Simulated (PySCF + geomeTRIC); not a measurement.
Species: HO, SMILES `[OH]` (charge 0, multiplicity 2).

Problem. Give a relaxed geometry from TPSS-D3(BJ)/def2-SVP (PySCF + geomeTRIC).

Solution. The OH radical is diatomic, so its geometry is just the bond length at the end point of the relaxation.
Z-matrix (Å, degrees):
```
O
H 1 0.9892
```
